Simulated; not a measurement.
# How the elastic constant C13 of wurtzite CdSe moves with the method

No measured elastic constant is used here.

```json
[
 {"level (code)": "LDA", "value (GPa)": "31.9", "cell (Å³/atom)": "28.19"},
 {"level (code)": "PBE", "value (GPa)": "43.9", "cell (Å³/atom)": "28.19"},
 {"level (code)": "PBEsol", "value (GPa)": "37.5", "cell (Å³/atom)": "28.13"},
 {"level (code)": "r²SCAN", "value (GPa)": "37.1", "cell (Å³/atom)": "28.87"},
 {"level (code)": "B3LYP (VWN-RPA form)", "value (GPa)": "29.2", "cell (Å³/atom)": "30.37"}
]
```

PBEsol, r²SCAN and B3LYP values are at the level's own equilibrium cell, LDA and PBE values at the measured cell. There LDA is stretched (about 2 GPa of tension) and PBE compressed (about 3 GPa), so the gap between these two rows includes the effect of stress and isn't that between their own equilibrium cells. Cutoffs and k meshes differ between the levels. The program's density-functional and Hartree–Fock values are scalar-relativistic unless marked +SOC, with PAW data made under PBE.

The program is an electronic-structure code.
